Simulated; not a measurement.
With DFT-PBE with PAW potentials, BeI2 in the orthorhombic phase (Ibam; Be on 4a, I on 8j) relaxes to a = 7.014 Å, b = 12.655 Å, c = 6.128 Å. Be has 4 nearest neighbours from 2.43 Å (tetrahedral); I has 2 nearest neighbours from 2.43 Å (bent). Against the elements it lies at -0.58 eV/atom, with no fitted shifts.

It is gapped at this level: 4.20 eV (indirect). Electrons at the band edge weigh 0.67, 1.0, 1.3 mₑ (principal values). The hole mass is 1.3, 3.8, 29 mₑ (principal values).

The bulk modulus is 0.8 GPa.

Measured, for comparison: ΔH_f (eV/atom) -0.65 [room temperature; 298 K; as given in McBride, Gordon, Reno, NASA TM-4513 (1993)] against -0.58. The calculation is for a static lattice.

The first step of the workflow began from a Materials Project structure, measured or hypothetical; the Crystallography Open Database files this formula in space group No. 72, but the cells were not matched. Whether it is the stable phase at ambient conditions was not checked. Symmetry was held in the PBE relaxation; its stability against distortions is not shown here. The volume lies over 15 % above that of the usual cell of this phase: another minimum, or an error of the functional. A crystal of weakly bound chains computed without a dispersion correction: the cell and the soft elastic constants depend strongly on that. The references are the lowest solids computed at this level, not always the standard phases. Scalar-relativistic: spin–orbit coupling is off unless named, which matters more the heavier the elements.

Potentials: the later of the program's two PAW sets.
